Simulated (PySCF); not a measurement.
## Computed NMR parameters against published values

Numbering as in the mapped SMILES `[Cl:1][c:2]1[cH:3][cH:4][cH:5][s:6]1`; H(Xn) means a hydrogen on atom n.

Published estimates (parent shift plus substituent increments) and measurements: δ ¹H H(C5) 6.92; H(C3) 6.79; H(C4) 6.74 ppm (estimated from measurements, as parent shift plus tabulated substituent increment; solution, not stated per compound (mostly CDCl3 or CCl4); Pretsch, Buehlmann, Badertscher, Structure Determination of Organic Compounds, 4th ed. (2009)).

PySCF 2.14 calculation with GIAO PBE0/pcSseg-1 shieldings and coordinates at the GFN2-xTB level; a single conformation, no relativistic terms, isolated molecule.

(1) What does the calculation give, and how does it compare?

(2) How far are the unscaled ¹H shifts from the references?

Answers

(1) 
Reference values: estimated from measurements, as parent shift plus tabulated substituent increment (solution, not stated per compound (mostly CDCl3 or CCl4); Pretsch, Buehlmann, Badertscher, Structure Determination of Organic Compounds, 4th ed. (2009)).
```tsv
atoms	quantity	reference	computed	computed, scaled
H(C5)	δ ¹H	6.92	6.96	6.66
H(C3)	δ ¹H	6.79	7.04	6.73
H(C4)	δ ¹H	6.74	7.05	6.74
```

Computed shifts are σ(ref) − σ with the named reference compound (TMS for H and C) calculated as an isolated molecule at the same level. The measured values may be among those fitted. Empirical linear scaling, fitted to shifts measured mostly in CDCl3 for H and C (δ vs TMS): ¹H (scatter 0.17 ppm rms, 0.18 ppm with the 4 outliers that the fit left out). A few per cent of atoms miss by over 2 rms, more outside the fitted compound classes.

(2) Mean signed difference +0.20 ppm, mean absolute 0.20 ppm over 3 comparisons; the largest is +0.31 ppm at H(C4) (hydrogen on an aromatic CH).

Run time: the PBE0/pcSseg-1 NMR shielding run behind this (9 atoms in its input) took 13 s of wall time on one thread (processor not recorded).
